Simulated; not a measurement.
# Nudged elastic band run: C2H7Al

The input (input.yaml):

```yaml
crystal:
  periodic: [false, false, false]
  atoms:
    - { symbol: C, position_ang: [-1.228538, 0.930144, -0.793985] }
    - { symbol: Al, position_ang: [0.498103, 0.016031, -0.544422] }
    - { symbol: C, position_ang: [0.909498, -0.958715, 1.116884] }
    - { symbol: H, position_ang: [-2.082281, 0.236804, -0.629725] }
    - { symbol: H, position_ang: [-1.35219, 1.3917, -1.79462] }
    - { symbol: H, position_ang: [-1.346438, 1.737615, -0.037036] }
    - { symbol: H, position_ang: [1.622907, 0.078205, -1.693078] }
    - { symbol: H, position_ang: [0.065752, -0.992862, 1.836189] }
    - { symbol: H, position_ang: [1.222928, -2.004912, 0.90819] }
    - { symbol: H, position_ang: [1.773357, -0.48521, 1.634704] }
basis:
  gaussian: { orbitals: def2-SVP }
hamiltonian:
  xc: pbe
  dispersion: d4
neb:
  order_check: false
  images: 7
  f_tol: 0.05
  max_iterations: 60
  final_atoms:
    - { symbol: C, position_ang: [-1.21715681, 0.97760443, -0.75676562] }
    - { symbol: Al, position_ang: [0.4541736, -0.03936664, -0.53741792] }
    - { symbol: C, position_ang: [0.92095796, -0.98659624, 1.12405695] }
    - { symbol: H, position_ang: [-1.00859484, 2.02922179, -1.05409904] }
    - { symbol: H, position_ang: [-1.8261322, 0.54909207, -1.58369589] }
    - { symbol: H, position_ang: [-1.85462151, 1.00024866, 0.1510605] }
    - { symbol: H, position_ang: [1.49095628, -0.07931873, -1.76724114] }
    - { symbol: H, position_ang: [0.04711139, -1.20376326, 1.77285776] }
    - { symbol: H, position_ang: [1.45761247, -1.93946258, 0.9300611] }
    - { symbol: H, position_ang: [1.61879165, -0.35885951, 1.7242843] }
  initial_path:
    images:
      - { positions_ang: [[-1.228538, 0.930144, -0.793985], [0.498103, 0.016031, -0.544422], [0.909498, -0.958715, 1.116884], [-2.082281, 0.236804, -0.629725], [-1.35219, 1.3917, -1.79462], [-1.346438, 1.737615, -0.037036], [1.622907, 0.078205, -1.693078], [0.065752, -0.992862, 1.836189], [1.222928, -2.004912, 0.90819], [1.773357, -0.48521, 1.634704]] }
      - { positions_ang: [[-1.26206792, 0.95103571, -0.70753935], [0.44317822, 0.01443851, -0.52688021], [0.89485934, -0.94900081, 1.12952194], [-1.81161462, 0.12696427, -0.91042856], [-1.40911431, 1.41871821, -1.71439674], [-1.34266206, 1.7745506, 0.04715725], [1.51218592, 0.03881025, -1.72232036], [0.09735466, -0.92709521, 1.87124052], [1.15948656, -2.002252, 0.93549627], [1.80149223, -0.49736951, 1.60125024]] }
      - { positions_ang: [[-1.29559783, 0.97192741, -0.62109371], [0.38825343, 0.01284602, -0.50933843], [0.88022067, -0.93928663, 1.14215988], [-1.54094825, 0.01712455, -1.19113212], [-1.46603862, 1.44573641, -1.63417347], [-1.33888613, 1.81148619, 0.1313505], [1.40146483, -0.0005845, -1.75156272], [0.12895732, -0.86132843, 1.90629204], [1.09604511, -1.999592, 0.96280255], [1.82962745, -0.50952902, 1.56779648]] }
      - { positions_ang: [[-1.32912775, 0.99281912, -0.53464806], [0.33332865, 0.01125353, -0.49179664], [0.86558201, -0.92957244, 1.15479783], [-1.27028187, -0.09271518, -1.47183568], [-1.52296292, 1.47275462, -1.55395021], [-1.33511019, 1.84842179, 0.21554376], [1.29074375, -0.03997925, -1.78080508], [0.16055997, -0.79556164, 1.94134355], [1.03260367, -1.996932, 0.99010882], [1.85776268, -0.52168854, 1.53434271]] }
      - { positions_ang: [[-1.36265766, 1.01371083, -0.44820242], [0.27840387, 0.00966104, -0.47425485], [0.85094335, -0.91985825, 1.16743577], [-0.99961549, -0.20255491, -1.75253924], [-1.57988723, 1.49977282, -1.47372694], [-1.33133425, 1.88535739, 0.29973701], [1.18002267, -0.079374, -1.81004744], [0.19216263, -0.72979486, 1.97639507], [0.96916222, -1.994272, 1.01741509], [1.88589791, -0.53384805, 1.50088895]] }
      - { positions_ang: [[-1.32628245, 1.00468423, -0.52534322], [0.3223463, -0.00259588, -0.49004562], [0.868447, -0.93654275, 1.15659106], [-1.00186033, 0.35538927, -1.57792919], [-1.64144847, 1.26210263, -1.50121918], [-1.46215607, 1.66408021, 0.26256788], [1.25775607, -0.07936019, -1.79934586], [0.15589982, -0.84828696, 1.92551074], [1.09127478, -1.98056965, 0.99557659], [1.81912134, -0.49010091, 1.55673779]] }
      - { positions_ang: [[-1.28990724, 0.99565763, -0.60248402], [0.36628874, -0.0148528, -0.50583639], [0.88595066, -0.95322725, 1.14574636], [-1.00410517, 0.91333344, -1.40331914], [-1.70300972, 1.02443245, -1.52871142], [-1.59297788, 1.44280302, 0.22539875], [1.33548948, -0.07934637, -1.78864429], [0.11963701, -0.96677906, 1.87462641], [1.21338735, -1.96686729, 0.9737381], [1.75234478, -0.44635378, 1.61258663]] }
      - { positions_ang: [[-1.25353203, 0.98663103, -0.67962482], [0.41023117, -0.02710972, -0.52162716], [0.90345431, -0.96991174, 1.13490166], [-1.00635, 1.47127761, -1.22870909], [-1.76457096, 0.78676226, -1.55620365], [-1.7237997, 1.22152584, 0.18822963], [1.41322288, -0.07933255, -1.77794271], [0.0833742, -1.08527116, 1.82374208], [1.33549991, -1.95316493, 0.9518996], [1.68556821, -0.40260664, 1.66843546]] }
      - { positions_ang: [[-1.21715681, 0.97760443, -0.75676562], [0.4541736, -0.03936664, -0.53741792], [0.92095796, -0.98659624, 1.12405695], [-1.00859484, 2.02922179, -1.05409904], [-1.8261322, 0.54909207, -1.58369589], [-1.85462151, 1.00024866, 0.1510605], [1.49095628, -0.07931873, -1.76724114], [0.04711139, -1.20376326, 1.77285776], [1.45761247, -1.93946258, 0.9300611], [1.61879165, -0.35885951, 1.7242843]] }
```

Command:

```bash
$ dft run input.yaml --threads 1 --pin off --max-ram 2048MiB --backend cpu --events-out ev --progress --plain --runs-dir out
```

Output, in part (warnings, iteration lines, the closing report on the highest movable image, with atoms numbered from 0):

```
NEB end point (image 0): max|allowed force component| = 1.161e-2 eV/Å (the criterion of neb.relax_end_points is 1.000e-2)
NEB end point (image 8): max|allowed force component| = 1.831e-2 eV/Å (the criterion of neb.relax_end_points is 1.000e-2)
NEB iter   1: max|band force component| = 2.195e1 eV/Å  barrier→ = 7.1947 eV  barrier← = 7.1970 eV  Δτ_max = 0.1968 Å  (248 SCF iters)
NEB iter   2: max|band force component| = 5.731e0 eV/Å  barrier→ = 4.5053 eV  barrier← = 4.5076 eV  Δτ_max = 0.2000 Å  (203 SCF iters)
NEB iter   3: max|band force component| = 5.560e0 eV/Å  barrier→ = 3.8888 eV  barrier← = 3.8911 eV  Δτ_max = 0.2000 Å  (191 SCF iters)
NEB iter   4: max|band force component| = 2.778e0 eV/Å  barrier→ = 3.0687 eV  barrier← = 3.0711 eV  Δτ_max = 0.2000 Å  (184 SCF iters)
NEB iter   5: max|band force component| = 2.456e0 eV/Å  barrier→ = 2.0468 eV  barrier← = 2.0491 eV  Δτ_max = 0.1996 Å  (188 SCF iters)
NEB iter   6: max|band force component| = 2.256e0 eV/Å  barrier→ = 1.7990 eV  barrier← = 1.8013 eV  Δτ_max = 0.2000 Å  (181 SCF iters)
NEB iter   7: max|band force component| = 2.231e0 eV/Å  barrier→ = 1.7100 eV  barrier← = 1.7123 eV  Δτ_max = 0.1988 Å  (173 SCF iters)
NEB iter   8: max|band force component| = 1.722e0 eV/Å  barrier→ = 1.6710 eV  barrier← = 1.6734 eV  Δτ_max = 0.2000 Å  (178 SCF iters)
NEB iter   9: max|band force component| = 1.201e0 eV/Å  barrier→ = 1.5418 eV  barrier← = 1.5441 eV  Δτ_max = 0.1996 Å  (180 SCF iters)
NEB iter  10: max|band force component| = 7.326e-1 eV/Å  barrier→ = 1.6555 eV  barrier← = 1.6579 eV  Δτ_max = 0.2000 Å  (179 SCF iters)
NEB iter  11: max|band force component| = 6.529e-1 eV/Å  barrier→ = 1.7183 eV  barrier← = 1.7206 eV  Δτ_max = 0.1982 Å  (179 SCF iters)
NEB iter  12: max|band force component| = 5.551e-1 eV/Å  barrier→ = 1.8810 eV  barrier← = 1.8833 eV  Δτ_max = 0.2000 Å  (179 SCF iters)
NEB iter  13: max|band force component| = 7.127e-1 eV/Å  barrier→ = 1.7428 eV  barrier← = 1.7451 eV  Δτ_max = 0.1008 Å  (169 SCF iters)
NEB iter  14: max|band force component| = 8.958e-1 eV/Å  barrier→ = 1.7152 eV  barrier← = 1.7175 eV  CI = image 5  Δτ_max = 0.1982 Å  (174 SCF iters)
NEB iter  15: max|band force component| = 1.017e0 eV/Å  barrier→ = 1.9187 eV  barrier← = 1.9210 eV  CI = image 5  Δτ_max = 0.1933 Å  (180 SCF iters)
NEB iter  16: max|band force component| = 8.472e-1 eV/Å  barrier→ = 2.0163 eV  barrier← = 2.0186 eV  CI = image 5  Δτ_max = 0.1943 Å  (174 SCF iters)
NEB iter  17: max|band force component| = 5.041e-1 eV/Å  barrier→ = 2.2306 eV  barrier← = 2.2330 eV  CI = image 5  Δτ_max = 0.1961 Å  (181 SCF iters)
NEB iter  18: max|band force component| = 5.431e-1 eV/Å  barrier→ = 2.2742 eV  barrier← = 2.2765 eV  CI = image 5  Δτ_max = 0.1962 Å  (181 SCF iters)
NEB iter  19: max|band force component| = 3.679e-1 eV/Å  barrier→ = 2.2657 eV  barrier← = 2.2680 eV  CI = image 5  Δτ_max = 0.1169 Å  (176 SCF iters)
NEB iter  20: max|band force component| = 3.777e-1 eV/Å  barrier→ = 2.2456 eV  barrier← = 2.2479 eV  CI = image 5  Δτ_max = 0.0511 Å  (176 SCF iters)
NEB iter  21: max|band force component| = 2.712e-1 eV/Å  barrier→ = 2.2385 eV  barrier← = 2.2408 eV  CI = image 5  Δτ_max = 0.0583 Å  (178 SCF iters)
NEB iter  22: max|band force component| = 9.428e-2 eV/Å  barrier→ = 2.2296 eV  barrier← = 2.2319 eV  CI = image 5  Δτ_max = 0.0396 Å  (170 SCF iters)
NEB iter  23: max|band force component| = 9.081e-2 eV/Å  barrier→ = 2.2274 eV  barrier← = 2.2297 eV  CI = image 5  Δτ_max = 0.0226 Å  (178 SCF iters)
NEB iter  24: max|band force component| = 4.656e-2 eV/Å  barrier→ = 2.2264 eV  barrier← = 2.2288 eV  CI = image 5  Δτ_max = 0.0000 Å  (354 SCF iters)
Total energy: -8772.21165490 eV, -322.3728322988 hartree
Atom 0 at    -1.204982     1.022501    -0.842969 Å, force     0.030147    -0.046649     0.030852 eV/Å
Atom 1 at     0.368500    -0.140582    -0.584452 Å, force    -0.040114     0.038857    -0.010925 eV/Å
Atom 2 at     0.812111    -0.810541     1.206803 Å, force     0.002819    -0.003951    -0.005176 eV/Å
Atom 3 at    -0.664573     0.837412    -1.787812 Å, force     0.001603     0.001006    -0.003753 eV/Å
Atom 4 at    -2.098505     1.634577    -0.991217 Å, force    -0.005096     0.013933    -0.012741 eV/Å
Atom 5 at    -1.093935     0.710806     0.210229 Å, force     0.008708     0.000220    -0.005871 eV/Å
Atom 6 at     1.199491    -0.427418    -1.914741 Å, force     0.002335    -0.003409     0.001967 eV/Å
Atom 7 at     0.110179    -0.478455     1.999022 Å, force    -0.002275     0.001090     0.001406 eV/Å
Atom 8 at     0.823562    -1.921304     1.210290 Å, force     0.000650    -0.000436     0.001469 eV/Å
Atom 9 at     1.831249    -0.478194     1.497949 Å, force     0.001224    -0.000660     0.002773 eV/Å
Dipole moment:    -0.039132    -0.023097     0.156008 e Å
```

The run converged. Neighbouring images differ by up to 1.4 eV, so the band resolves the path poorly. A vibrational analysis at the climbing image gives one clearly imaginary mode, 1154i cm⁻¹: a first-order saddle point.

Final band:

```
image  path coordinate (Å)  energy (kJ/mol)
    0                 0.00              0.0
    1                 0.89             -0.2
    2                 1.79             -0.3
    3                 2.68              4.6
    4                 3.57             75.0
    5                 4.47            214.8
    6                 5.27             86.0
    7                 6.07             11.6
    8                 6.87             -0.2
```

The run took 5.6 min on 1 thread of Arm Neoverse V1, with other jobs on the host, peak memory 0.11 GiB.
